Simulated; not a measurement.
Reaction: CH3O (SMILES O[CH2], doublet) → CH3O- (SMILES [CH2-]O) (an electron is taken up)
Each species at its own B3LYP-D3(BJ)/def2-TZVP minimum.

Property: adiabatic electron affinity (0 K, harmonic B3LYP-D3(BJ) zero-point energies), positive where energy is released, in eV. Open shells are spin-unrestricted; no spin-orbit coupling. Correlated methods leave the cores frozen. Rows without X2C or -DK are non-relativistic. CBS(X,Y): correlation extrapolated as X^-3, Hartree-Fock from the larger set. A bracket is a step between two methods taken in the basis named. '+ core + X2C': CCSD(T) terms for core correlation (cc-pwCVTZ) and scalar relativity (cc-pVTZ-DK).

```csv
level,program,adiabatic electron affinity (eV)
CCSD(T)/aug-cc-pVTZ,unnamed code,-0.31
```

**Question.** What does CCSD(T)/CBS(aug-cc-pVTZ,aug-cc-pVQZ) + [CCSDT(Q) - CCSD(T)]/aug-cc-pVDZ + core + X2C give?

**Answer.** -0.30 eV; the difference of CCSD(T)/aug-cc-pVTZ is -0.01 eV.
